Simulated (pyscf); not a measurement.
Structures and frequencies: ωB97X-D3(BJ)/def2-SVP in PySCF.

SMILES: CC(C)[CH2][GeH3]
```xyz
17

C     -1.5992    -0.0033    -2.0897
C     -0.3793     0.5844    -1.3732
C      0.9023    -0.1352    -1.8034
C     -0.5729     0.5458     0.1512
Ge     0.8672     1.3817     1.1836
H     -1.4904     0.0602    -3.1848
H     -1.7300    -1.0668    -1.8257
H     -2.5231     0.5279    -1.8091
H     -0.2881     1.6445    -1.6749
H      1.0179    -0.1190    -2.8988
H      0.8829    -1.1909    -1.4822
H      1.8022     0.3290    -1.3684
H     -1.5111     1.0578     0.4236
H     -0.6807    -0.4997     0.4908
H      1.2956     2.6975     0.5056
H      0.3793     1.6961     2.6096
H      2.1000     0.4665     1.2889
```
Charge 0, spin multiplicity 1.

How much does it cost (ΔH, 298 K, ωB97M-D3(BJ)/def2-TZVP) to split H₃C–CH(CH₃)–CH₂–GeH₃ (SMILES CC(C)[CH2][GeH3]) at its C–Ge bond into •H₂C–CH(CH₃)–CH₃ + GeH₃•?

C–Ge to •H₂C–CH(CH₃)–CH₃ + GeH₃•: 3.23 eV. The 7 functionals that were run give +2.97 (r²SCAN) to +3.42 eV (ωB97X-D3(BJ)/def2-TZVP). •H₂C–CH(CH₃)–CH₃ lies 0.26 eV over its isomer H₃C–C•(CH₃)–CH₃ (electronic energy, ωB97M-D3(BJ)/def2-TZVP). Elements up to Kr have no core potential and no relativistic terms here.
